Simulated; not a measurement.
A run for the program: R-CCSD(T)/aug-cc-pV(D+d)Z on HCl (SMILES Cl). Files ending in .json are basis or fitting sets from the Basis Set Exchange.

Input:
```yaml
crystal:
  periodic: [false, false, false]
  atoms:
    - {symbol: Cl, position_ang: [0.37861971, 0.13707633, 3.59988699]}
    - {symbol: H, position_ang: [0.00556991, 0.32240905, 2.38102739]}
basis:
  gaussian:
    orbitals: aug-cc-pV_D+d_Z.json
magnetization: {spin_polarized: false}
correlation: {method: ccsd_t, electrons: outside_noble_gas}
scf: {lower_state_search: off}
```

The log:

```
WARN dft: RAYON_NUM_THREADS=1 ignored (pool sized by the plan → 1); use --threads N
Functional definition: HF
these checks for a lower state are left out or cut short: stability, starts, cluster_reference, orbital_swaps, neighbouring_geometries, increment
integrals: 0.01 GiB planned
387 factors; integrals over basis functions are off by at most 3.6e-4 eV
mean field: 0.06 GiB planned
mean field evaluation 1: about -12519.4095 eV, gradient 1.0e1 eV
mean field evaluation 2: about -12519.4097 eV, gradient 1.0e1 eV
mean field evaluation 4: about -12519.8047 eV, gradient 1.1e0 eV
mean field evaluation 8: about -12519.8119 eV, gradient 1.5e-5 eV
mean field -12519.81191599 eV, -460.0946016794 hartree, gradient 7.2e-7 eV, S^2 0.000000; 0 other end points of the search recorded, 0 dependent functions left out
5 core orbitals not correlated
reference -12519.81191599 eV, -460.0946016794 hartree; 4, 4 occupied and 32, 32 virtual orbitals, 387 factors
second order -4.42512916 eV of doubles, -0.00000000 eV of singles
coupled cluster: 0.06 GiB planned
cycle   1  -4.80338150 eV  change   -3.8e-1 eV  update   3.8e-2
cycle   2  -4.90816862 eV  change   -1.0e-1 eV  update   1.2e-2
cycle   3  -4.91649515 eV  change   -8.3e-3 eV  update   2.8e-3
cycle   4  -4.91627797 eV  change    2.2e-4 eV  update   6.3e-4
cycle   5  -4.91605364 eV  change    2.2e-4 eV  update   1.3e-4
cycle   6  -4.91603988 eV  change    1.4e-5 eV  update   3.3e-5
cycle   7  -4.91604446 eV  change   -4.6e-6 eV  update   9.5e-6
perturbative correction -0.12071228 eV, -0.0044360946 hartree
Total energy: -12524.84867273 eV, -460.2796990756 hartree
Checks for a lower state left out: stability, starts, cluster_reference, orbital_swaps, neighbouring_geometries, increment
```

The calculation finished and met its thresholds.

Cost: around 0.7 core-seconds (rough).
